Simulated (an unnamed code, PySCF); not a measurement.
# How the smallest direct gap on the k points sampled of rock-salt MgS moves with the method

No measured gap is used here.

```tsv
level (code)	value (eV)	cell (Å³/atom)
LDA (unnamed code)	3.48	17.61
PBE (unnamed code)	3.72	17.61
PBEsol (unnamed code)	3.59	17.61
PBE-D3(BJ) (unnamed code)	3.95	17.12
r²SCAN-D4 (unnamed code)	4.74	17.41
r²SCAN+rVV10 (unnamed code)	4.67	17.47
HSE06-D3(BJ) (unnamed code)	5.29	16.71
LC-ωPBE (unnamed code)	10.18	17.23
r²SCAN0 (unnamed code)	6.09	17.61
Hartree–Fock (unnamed code)	11.74	17.61
G0W0@Hartree–Fock (PySCF)	7.21 ± 0.07	17.61
G0W0@HSE06 (unnamed code)	5.73	17.61
```

At these levels the smallest gap is indirect and lower: LDA 2.56, PBE 2.79, PBEsol 2.70, PBE-D3(BJ) 2.85, r²SCAN-D4 3.49, r²SCAN+rVV10 3.45, HSE06-D3(BJ) 3.93, LC-ωPBE 8.91, r²SCAN0 4.96, Hartree–Fock 10.33, G0W0@Hartree–Fock 6.26, G0W0@HSE06 4.86 eV. Computed values are for a static lattice.  A ± on a computed value is a rough bar: the spread of its extrapolation, a floor set from checks against published values, or a statistical error. G0W0@HSE06: GW on a hybrid start was not checked against another program. Values are at the measured cell; PBE-D3(BJ) at the level's own equilibrium cell; r²SCAN-D4 at the level's own relaxed cell; r²SCAN+rVV10 at the level's own equilibrium cell; HSE06-D3(BJ) at the level's own relaxed cell; LC-ωPBE at the level's own relaxed cell. Cutoffs and k meshes differ between the levels. The unnamed code's density-functional and Hartree–Fock values are scalar-relativistic unless marked +SOC, with PAW data made under PBE.

The unnamed code is a quantum-chemistry and plane-wave program.
